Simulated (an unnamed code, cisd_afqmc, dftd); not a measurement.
System: C2H2, charge 0, singlet. C2H2 (acetylene, SMILES C#C).
B3LYP-D3(BJ)/def2-TZVP minimum from the unnamed code:
```xyz
4

C      0.0000     0.0000    -0.5984
C      0.0000     0.0000     0.5984
H      0.0000     0.0000     1.6611
H      0.0000     0.0000    -1.6611
```

Property: enthalpy of formation at 298 K (by atomisation, with harmonic B3LYP-D3(BJ) thermal terms and the atoms' measured values of the G2/97 table; no spin-orbit terms), in kJ/mol. UHF or UKS for unpaired electrons; spin-orbit terms are left out. Correlated methods leave the cores frozen. Rows without X2C or -DK are non-relativistic. AFQMC is phaseless with a CISD trial state; ± is one standard error, without the phaseless bias. Outlying blocks are dropped, and bars are widened where a walk drifts. Over all cases where full CI ran beside it in this data, AFQMC minus full CI had a median of +0.1 mEh and passed +0.4 mEh in a tenth of the cases. CBS(X,Y): correlation extrapolated as X^-3, Hartree-Fock from the larger set (Q,5: extrapolated as (X+1)exp(-9√X)). A bracket is a step between two methods taken in the basis named. The functionals are non-relativistic, so their misses hold any scalar relativity. '+ core + X2C': CCSD(T) terms for core correlation (cc-pwCVTZ) and scalar relativity (cc-pVTZ-DK). Where a partner has so few electrons that a lower coupled-cluster level is exact, that level stands in.

Measured: 54.6 kcal/mol, 228.3 kJ/mol (Active Thermochemical Tables 1.112 (ions: stationary electron), as tabulated in the package chemicals); atomic spin-orbit terms, which the calculations lack, would raise the computed values.

```
level                                                                                                               program  enthalpy of formation at 298 K (kJ/mol)  error against that value
------------------------------------------------------------------------------------------------------  -------------------  ---------------------------------------  ------------------------
HF/cc-pVQZ                                                                                                          unnamed                                    694.4                     466.1
PBE-D3(BJ)/def2-TZVPD                                                                                       unnamed + dftd3                                    187.8                     -40.5
r2SCAN-D4/def2-TZVPD                                                                                        unnamed + dftd4                                    241.6                      13.3
CAM-B3LYP/def2-TZVPD                                                                                                unnamed                                    238.2                       9.9
wB97M-V/def2-TZVPD                                                                                                  unnamed                                    234.9                       6.6
MP2/CBS(cc-pVTZ,cc-pVQZ)                                                                                            unnamed                                    193.4                     -34.9
MP2/CBS(cc-pVQZ,cc-pV5Z)                                                                                            unnamed                                    192.2                     -36.1
CCSDT(Q)/cc-pVDZ                                                                                                    unnamed                                    375.4                     147.1
CCSDT(Q)/cc-pVTZ                                                                                                    unnamed                                    279.6                      51.3
CCSDTQ/cc-pVDZ                                                                                                      unnamed                                    375.7                     147.4
AFQMC/CISD/cc-pVDZ                                                                                               cisd_afqmc                              375.9 ± 1.2                     147.6
CCSD(T)/CBS(cc-pVQZ,cc-pV5Z) + [CCSDTQ - CCSD(T)]/cc-pVDZ + core + X2C                                              unnamed                                    228.3                       0.0
CCSD(T)/CBS(cc-pVQZ,cc-pV5Z) + [AFQMC/CISD - CCSD(T)]/cc-pVTZ + core + X2C                             unnamed + cisd_afqmc                              229.0 ± 1.1                       0.7
CCSD(T)/CBS(cc-pVQZ,cc-pV5Z) + [CCSDT(Q) - CCSD(T)]/cc-pVTZ + [CCSDTQ - CCSDT(Q)]/cc-pVDZ + core + X2C              unnamed                                    229.6                       1.3
```
